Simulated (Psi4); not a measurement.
# U-r2SCAN/6-311+G(d,p) (ints tolerance 1e-10, sweep point 5) run of [B2H4]− (SMILES B[BH2-])

Aim: the vertical ionisation energy of [B2H4]− at U-r2SCAN/6-311+G** (ints tolerance 1e-10, sweep point 5), from 2 runs. 

The calculation is run with Psi4 1.11.

4 further runs of the same task are left out: 4 set aside as unsound or not needed.

## 1. Starting point

[B2H4]− has 6 atoms, charge -1, and is taken as a doublet. SMILES: `B[BH2-]`. Geometry: relaxed at GFN2-xTB.

Bond lengths: B1–B2 1.583 Å, B1–H3 1.228 Å, B1–H4 1.229 Å, B2–H5 1.229 Å, B2–H6 1.228 Å. Angles: B1–B2–H5 124.8°, B1–B2–H6 125.3°, B2–B1–H3 125.2°, B2–B1–H4 125.2°, H5–B2–H6 109.9°, H3–B1–H4 109.6°.

## 2. A single-point energy at U-r2SCAN/6-311+G(d,p) (ints tolerance 1e-10, sweep point 5)

Input file b2h4.dat:

```
memory 1600 MB

molecule m {
  -1 2
  B     -0.32418252    -1.45773473    -0.04781007
  B      0.31996843     1.46208110     0.05164621
  H     -1.09687263    -2.71903243     1.74045666
  H     -0.13211075    -2.80698029    -1.92880566
  H      1.08791533     2.71264516    -1.74873366
  H      0.14530104     2.80902119     1.93324652
  units au
  symmetry c1
}

set basis 6-311+G**
set reference uks
set puream true
set scf_type direct
set dft_radial_points 99
set dft_spherical_points 590
set ints_tolerance 1e-10
set maxiter 150

energy("r2scan")
```

Command:

```sh
$ psi4 b2h4.dat b2h4.out -n 1
```

b2h4.out:

```text
[...]
  Running in c1 symmetry.
[...]
  Nuclear repulsion =   22.376216371706150
[...]
  Multiplicity = 2
[...]
  Nalpha       = 8
  Nbeta        = 7
[...]
    Number of basis functions: 68
[...]
   @DF-UKS iter   1:   -51.67629608874779   -4.26627e-01   9.76421e-03 DIIS/ADIIS
[...]
   @UKS iter  10:   -52.03258101155192   -2.42595e-09   6.49255e-07 DIIS
[...]
   @S^2 Observed:                7.546220829E-01
[...]
    Orbital Energies [Eh]
    ---------------------
    Alpha Occupied:
       1A     -6.369325     2A     -6.368663     3A     -0.282325
       4A     -0.198027     5A     -0.104588     6A     -0.049800
       7A     -0.044966     8A      0.024655
    Alpha Virtual:
       9A      0.165176    10A      0.165922    11A      0.169433
      12A      0.190721    13A      0.197670    14A      0.209479
      15A      0.213045    16A      0.248202    17A      0.261162
      18A      0.306768    19A      0.311819    20A      0.351278
      21A      0.416857    22A      0.430643    23A      0.502867
      24A      0.526481    25A      0.579091    26A      0.593693
[...]
  @UKS Final Energy:   -52.03258101155192
   => Energetics <=
    Nuclear Repulsion Energy =             22.3762163717061497
    One-Electron Energy =                -115.6609294481800418
    Two-Electron Energy =                  50.9703664874085831
    DFT Exchange-Correlation Energy =      -9.7182344224866117
    Empirical Dispersion Energy =           0.0000000000000000
    VV10 Nonlocal Energy =                  0.0000000000000000
    Total Energy =                        -52.0325810115519189
[...]
 Multipole Moments:
 ------------------------------------------------------------------------------------
     Multipole            Electronic (a.u.)      Nuclear  (a.u.)        Total (a.u.)
 ------------------------------------------------------------------------------------
 L = 1.  Multiply by 2.5417464519 to convert [e a0] to [Debye]
 Dipole X            :         -0.0064428            0.0058034           -0.0006394
 Dipole Y            :          0.0069316           -0.0059767            0.0009549
 Dipole Z            :          0.0078718           -0.0052751            0.0025967
 Magnitude           :                                                    0.0028396
[...]
```

It took 20 s on 1 thread of Intel Xeon 6975P-C (Granite Rapids), shared host; peak memory 1 GiB.

## 3. Singlet neutral B2H4 at the same level

Input file b2h4.inp:

```
memory 1600 MB

molecule geom {
  B     -0.32418252    -1.45773473    -0.04781007
  B      0.31996843     1.46208110     0.05164621
  H     -1.09687263    -2.71903243     1.74045666
  H     -0.13211075    -2.80698029    -1.92880566
  H      1.08791533     2.71264516    -1.74873366
  H      0.14530104     2.80902119     1.93324652
  units bohr
  symmetry c1
}

set reference rks
set puream true
set scf_type direct
set dft_radial_points 99
set dft_spherical_points 590
set ints_tolerance 1e-10
set maxiter 60

energy_value, wavefunction = energy('r2scan/6-311+G**', return_wfn=True)
```

Command:

```sh
$ psi4 -i b2h4.inp -o b2h4.out -n 1
```

b2h4.out:

```text
[...]
  Running in c1 symmetry.
[...]
  Nuclear repulsion =   22.376216371706150
[...]
  Multiplicity = 1
[...]
  Nalpha       = 7
  Nbeta        = 7
[...]
    Number of basis functions: 68
[...]
   @DF-RKS iter   1:   -51.82030033858006   -5.70631e-01   6.20628e-03 ADIIS/DIIS
[...]
   @RKS iter   8:   -51.95753774244325   -4.11691e-09   3.31678e-07 DIIS
[...]
    Orbital Energies [Eh]
    ---------------------
    Doubly Occupied:
       1A     -6.637084     2A     -6.636410     3A     -0.520222
       4A     -0.423475     5A     -0.339258     6A     -0.299314
       7A     -0.272816
[...]
  @RKS Final Energy:   -51.95753774244325
   => Energetics <=
    Nuclear Repulsion Energy =             22.3762163717061497
    One-Electron Energy =                -112.1275601747124568
    Two-Electron Energy =                  47.3124794729307752
    DFT Exchange-Correlation Energy =      -9.5186734123677219
    Empirical Dispersion Energy =           0.0000000000000000
    VV10 Nonlocal Energy =                  0.0000000000000000
    Total Energy =                        -51.9575377424432503
[...]
 Multipole Moments:
 ------------------------------------------------------------------------------------
     Multipole            Electronic (a.u.)      Nuclear  (a.u.)        Total (a.u.)
 ------------------------------------------------------------------------------------
 L = 1.  Multiply by 2.5417464519 to convert [e a0] to [Debye]
 Dipole X            :         -0.0076427            0.0058034           -0.0018392
 Dipole Y            :          0.0075049           -0.0059767            0.0015282
 Dipole Z            :          0.0064605           -0.0052751            0.0011854
 Magnitude           :                                                    0.0026690
[...]
```

Run time: 12 s. Hardware: 1 thread of Intel Xeon 6975P-C (Granite Rapids), shared host; peak memory 1 GiB.

## 4. Results

Level: U-r2SCAN/6-311+G** (ints tolerance 1e-10, sweep point 5).

```
                                           quantity         value
                      doublet [B2H4]−: total energy  -52.03258 Eh
doublet [B2H4]−: HOMO energy (highest over α and β)       0.67 eV
 doublet [B2H4]−: LUMO energy (lowest over α and β)       2.65 eV
                              doublet [B2H4]−: ⟨S²⟩         0.755
                 singlet neutral B2H4: total energy  -51.95754 Eh
                singlet neutral B2H4: dipole moment        0.01 D
                  singlet neutral B2H4: HOMO energy      -7.42 eV
                  singlet neutral B2H4: LUMO energy      -4.69 eV
                singlet neutral B2H4: HOMO–LUMO gap       2.73 eV
vertical detachment energy (to the singlet neutral)      2.042 eV
```

The vertical ionisation energy comes to 2.04 eV (47 kcal/mol). Only the singlet of the ionised species was computed; a triplet could lie lower. The HOMO (doublet [B2H4]−) lies at positive energy, 0.67 eV, as semi-local functionals often give for anions; only total energies tell whether the electron is bound.
